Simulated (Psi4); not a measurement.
# CH3Al (SMILES C[Al]) at SVWN5/cc-pVTZ

What is the vertical ionisation energy of CH3Al at SVWN5/cc-pVTZ? 

Program for the calculation: Psi4 1.11.

1 further run of the same task is left out (set aside as unsound or not needed).

## 1. The structure to begin with

CH3Al has 5 atoms, charge 0, and is taken as a singlet. As SMILES, `C[Al]`. The coordinates come from a PBE0-D4/def2-TZVP relaxation.

Bond lengths: C1–Al2 1.988 Å, C1–H3 1.098 Å, C1–H4 1.098 Å, C1–H5 1.098 Å. Angles: Al2–C1–H3 111.8°, Al2–C1–H4 111.8°, Al2–C1–H5 111.8°, H3–C1–H4 107.1°, H3–C1–H5 107.1°, H4–C1–H5 107.1°.

## 2. Energy and forces at SVWN5/cc-pVTZ

The input, ch3al.in:

```
memory 2200 mb

molecule geom {
  0 1
  C
  Al 1 1.988132
  H 1 1.09803 2 111.78686
  H 1 1.098035 3 107.05989 2 -122.7344
  H 1 1.098033 3 107.06034 4 -114.53073
  symmetry c1
  no_reorient
  no_com
}

set globals {
  basis                cc-pVTZ
  reference            rks
  puream               true
  e_convergence        1e-09
  d_convergence        1e-08
  scf_type             pk
  dft_radial_points    99
  dft_spherical_points 590
}

e, wfn = gradient('scf', dft_functional={"name": "SVWN5", "x_functionals": {"LDA_X": {}}, "c_functionals": {"LDA_C_VWN": {}}}, return_wfn=True)
```

Run with:

```bash
$ psi4 -n 1 ch3al.in ch3al.out
```

ch3al.out:

```text
[...]
  Running in c1 symmetry.
[...]
  Nuclear repulsion =   38.261471409279508
[...]
  Multiplicity = 1
[...]
  Nalpha       = 11
  Nbeta        = 11
[...]
    Number of basis functions: 106
[...]
   @RKS iter   1:  -280.37983966529123   -1.02877e-02   9.59770e-03 ADIIS/DIIS
[...]
   @RKS iter  11:  -280.88935291037546   -2.66596e-11   9.04622e-09 DIIS
[...]
    Orbital Energies [Eh]
    ---------------------
    Doubly Occupied:
       1A    -55.134609     2A     -9.745783     3A     -3.904012
       4A     -2.537569     5A     -2.537569     6A     -2.527806
       7A     -0.603816     8A     -0.346485     9A     -0.346484
      10A     -0.311326    11A     -0.173150
[...]
  @RKS Final Energy:  -280.88935291037546
   => Energetics <=
    Nuclear Repulsion Energy =             38.2614714092795083
    One-Electron Energy =                -465.8733223827323400
    Two-Electron Energy =                 170.3613776410808214
    DFT Exchange-Correlation Energy =     -23.6388795780034719
    Empirical Dispersion Energy =           0.0000000000000000
    VV10 Nonlocal Energy =                  0.0000000000000000
    Total Energy =                       -280.8893529103754645
[...]
 Multipole Moments:
 ------------------------------------------------------------------------------------
     Multipole            Electronic (a.u.)      Nuclear  (a.u.)        Total (a.u.)
 ------------------------------------------------------------------------------------
 L = 1.  Multiply by 2.5417464519 to convert [e a0] to [Debye]
 Dipole X            :         -0.0000077            0.0000075           -0.0000002
 Dipole Y            :          0.0000126           -0.0000115            0.0000012
 Dipole Z            :          5.0247968           -5.3419220           -0.3171251
 Magnitude           :                                                    0.3171251
[...]
  -Total Gradient:
     Atom            X                  Y                   Z
    ------   -----------------  -----------------  -----------------
       1       -0.000001199098     0.000001877324    -0.006901664350
       2       -0.000000022068    -0.000000102644     0.002211802296
       3        0.000000309513    -0.004504542078     0.001563784150
       4       -0.003898498650     0.002251251744     0.001562821150
       5        0.003899423812     0.002251485220     0.001563473439
[...]
```

Wall time 29 s (1 thread of Intel Xeon Platinum 8259CL at 2.50GHz (Skylake/Cascade Lake), shared host); peak memory 0.87 GiB.

## 3. The doublet cation at the same level

The input, job.inp:

```
memory 2.2 GB

molecule {
  1 2
  C
  Al 1 1.988132
  H 1 1.09803 2 111.78686
  H 1 1.098035 3 107.05989 2 -122.7344
  H 1 1.098033 3 107.06034 4 -114.53073
  units angstrom
  symmetry c1
  no_reorient
  no_com
}

set basis cc-pVTZ
set reference uks
set puream true
set e_convergence 1e-09
set d_convergence 1e-08
set scf_type pk
set dft_radial_points 99
set dft_spherical_points 590
set maxiter 100

gradient('scf', dft_functional={"name": "SVWN5", "x_functionals": {"LDA_X": {}}, "c_functionals": {"LDA_C_VWN": {}}})
```

Run with:

```bash
$ psi4 -i job.inp -o job.out -n 1
```

job.out:

```text
[...]
  Running in c1 symmetry.
[...]
  Nuclear repulsion =   38.261471409279508
[...]
  Multiplicity = 2
[...]
  Nalpha       = 11
  Nbeta        = 10
[...]
    Number of basis functions: 106
[...]
   @UKS iter   1:  -280.12679056293194    2.42761e-01   9.03277e-03 DIIS/ADIIS
[...]
   @UKS iter  12:  -280.60234180339455   -2.67164e-12   2.46623e-09 DIIS
[...]
   @S^2 Observed:                7.519271715E-01
[...]
    Orbital Energies [Eh]
    ---------------------
    Alpha Occupied:
       1A    -55.443365     2A    -10.002001     3A     -4.208524
       4A     -2.841187     5A     -2.841187     6A     -2.835103
       7A     -0.841186     8A     -0.572937     9A     -0.572936
      10A     -0.572817    11A     -0.443745
    Alpha Virtual:
      12A     -0.318191    13A     -0.318191    14A     -0.200302
      15A     -0.117845    16A     -0.112614    17A     -0.112613
      18A     -0.070542    19A     -0.070542    20A     -0.064286
      21A     -0.054392    22A     -0.054392    23A     -0.005122
      24A     -0.004059    25A     -0.004059    26A      0.101714
[...]
  @UKS Final Energy:  -280.60234180339455
   => Energetics <=
    Nuclear Repulsion Energy =             38.2614714092795083
    One-Electron Energy =                -459.9731302128278685
    Two-Electron Energy =                 164.5005249949932136
    DFT Exchange-Correlation Energy =     -23.3912079948393945
    Empirical Dispersion Energy =           0.0000000000000000
    VV10 Nonlocal Energy =                  0.0000000000000000
    Total Energy =                       -280.6023418033945518
[...]
 Multipole Moments:
 ------------------------------------------------------------------------------------
     Multipole            Electronic (a.u.)      Nuclear  (a.u.)        Total (a.u.)
 ------------------------------------------------------------------------------------
 L = 1.  Multiply by 2.5417464519 to convert [e a0] to [Debye]
 Dipole X            :         -0.0000059            0.0000075            0.0000016
 Dipole Y            :          0.0000090           -0.0000115           -0.0000025
 Dipole Z            :          5.8843918           -5.3419220            0.5424699
 Magnitude           :                                                    0.5424699
[...]
  -Total Gradient:
     Atom            X                  Y                   Z
    ------   -----------------  -----------------  -----------------
       1       -0.000001274588     0.000002275807     0.003735796999
       2        0.000000002415    -0.000000173850     0.013217677891
       3        0.000000323442    -0.007082054333    -0.005650716438
       4       -0.006130519627     0.003539829434    -0.005651553716
       5        0.006131474536     0.003540096757    -0.005650977222
[...]
```

Run time: 40 s. Hardware: 1 thread of Intel Xeon Platinum 8259CL at 2.50GHz (Skylake/Cascade Lake), shared host; peak memory 0.88 GiB.

## 4. Results

Level: SVWN5/cc-pVTZ.

```
                                          quantity          value
                       singlet CH3Al: total energy  -280.88935 Eh
                      singlet CH3Al: dipole moment         0.81 D
                        singlet CH3Al: HOMO energy       -4.71 eV
                        singlet CH3Al: LUMO energy       -2.20 eV
                      singlet CH3Al: HOMO–LUMO gap        2.51 eV
           singlet CH3Al: largest force on an atom     0.355 eV/Å
                      doublet cation: total energy  -280.60234 Eh
doublet cation: HOMO energy (highest over α and β)      -12.07 eV
 doublet cation: LUMO energy (lowest over α and β)      -10.93 eV
                              doublet cation: ⟨S²⟩          0.752
          doublet cation: largest force on an atom     0.680 eV/Å
vertical ionisation energy (to the doublet cation)       7.810 eV
```

The vertical ionisation energy comes to 7.81 eV (754 kJ/mol). The largest force (singlet CH3Al) is 0.35 eV/Å: the shape isn't a stationary point for this species at this level. The negative HOMO energy of the first species, 4.71 eV, lies 3.10 eV below that difference.
